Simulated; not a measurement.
Input (CCSD(T)/aug-cc-pV(D+d)Z):
A basis named .json is the Basis Set Exchange file of that set.

Input:
```yaml
crystal:
  periodic: [false, false, false]
  atoms:
    - {symbol: S, position_ang: [-1.44360812, 0.15959318, -0.05222813]}
    - {symbol: C, position_ang: [-0.01962071, -0.51747284, 0.34082861]}
    - {symbol: S, position_ang: [1.45096589, 0.03445914, -0.07558259]}
basis:
  gaussian:
    orbitals: aug-cc-pV_D+d_Z.json
magnetization: {spin_polarized: true, initial_magnetization: 2}
correlation: {method: ccsd_t, electrons: outside_noble_gas}
output: {forces: true}
```

End of the output:

```
mean field evaluation 32: about -22663.4561 eV, gradient 7.6e-1 eV
mean field evaluation 64: about -22659.9409 eV, gradient 8.5e0 eV
mean field evaluation 96: about -22661.8400 eV, gradient 2.0e-3 eV
mean field evaluation 128: about -22659.8859 eV, gradient 4.0e-2 eV
mean field evaluation 160: about -22663.1127 eV, gradient 8.8e-4 eV
mean field evaluation 192: about -22661.3019 eV, gradient 1.4e-2 eV
mean field evaluation 224: about -22660.1649 eV, gradient 5.6e-3 eV
mean field evaluation 256: about -22659.4200 eV, gradient 3.8e-2 eV
mean field evaluation 288: about -22659.0638 eV, gradient 5.9e-1 eV
mean field evaluation 320: about -22663.5874 eV, gradient 3.0e-3 eV
mean field evaluation 352: about -22659.3545 eV, gradient 8.7e-2 eV
mean field -22663.58740303 eV, -832.8714751299 hartree, gradient 2.0e-6 eV, S^2 2.035974; 9 other end points of the search recorded, 0 dependent functions left out
determinant -22663.58740303 eV, -832.8714751299 hartree, with singles and doubles -22674.53671162 eV, -833.2738547991 hartree
determinant -22663.11273110 eV, -832.8540312583 hartree, with singles and doubles -22673.95486607 eV, -833.2524723693 hartree
determinant -22661.84003099 eV, -832.8072603922 hartree, with singles and doubles -22672.69767522 eV, -833.2062714579 hartree
determinant -22661.30194227 eV, -832.7874859963 hartree, with singles and doubles -22672.44188175 eV, -833.1968712211 hartree
determinant -22660.16489676 eV, -832.7457003445 hartree, with singles and doubles -22671.36969993 eV, -833.1574692662 hartree
11 core orbitals not correlated
reference -22663.58740303 eV, -832.8714751299 hartree; 9, 7 occupied and 67, 69 virtual orbitals, 862 factors
densities: 0.66 GiB planned
second order -10.03623497 eV of doubles, -0.00000000 eV of singles
coupled cluster: 0.47 GiB planned
cycle   1  -10.94349889 eV  change   -2.5e-1 eV  update   2.3e-2
cycle   2  -10.96456494 eV  change   -2.1e-2 eV  update   6.6e-3
cycle   3  -10.96753716 eV  change   -3.0e-3 eV  update   3.4e-3
cycle   4  -10.96907691 eV  change   -1.5e-3 eV  update   1.3e-3
cycle   5  -10.96948814 eV  change   -4.1e-4 eV  update   5.3e-4
cycle   6  -10.96981462 eV  change   -3.3e-4 eV  update   2.1e-4
cycle   7  -10.96993746 eV  change   -1.2e-4 eV  update   8.3e-5
cycle   8  -10.96996360 eV  change   -2.6e-5 eV  update   3.4e-5
cycle   9  -10.96996570 eV  change   -2.1e-6 eV  update   1.5e-5
cycle  10  -10.96996999 eV  change   -4.3e-6 eV  update   6.4e-6
cycle  11  -10.96997086 eV  change   -8.7e-7 eV  update   2.6e-6
cycle  12  -10.96997108 eV  change   -2.1e-7 eV  update   9.0e-7
cycle  13  -10.96997073 eV  change    3.5e-7 eV  update   4.0e-7
cycle  14  -10.96997057 eV  change    1.6e-7 eV  update   2.0e-7
cycle  15  -10.96997046 eV  change    1.1e-7 eV  update   1.1e-7
coupled cluster: 0.47 GiB planned
perturbative correction -0.59766796 eV, -0.0219638926 hartree
the calculation of the forces begins
Total energy: -22675.15504145 eV, -833.2965780012 hartree
Atom 0 at    -1.443608     0.159593    -0.052228 Å, force    -0.810879     0.413959    -0.242495 eV/Å
Atom 1 at    -0.019621    -0.517473     0.340829 Å, force    -0.028686    -0.756569     0.498307 eV/Å
Atom 2 at     1.450966     0.034459    -0.075583 Å, force     0.839566     0.342610    -0.255812 eV/Å
Dipole moment:     0.003216     0.084807    -0.055858 e Å
```
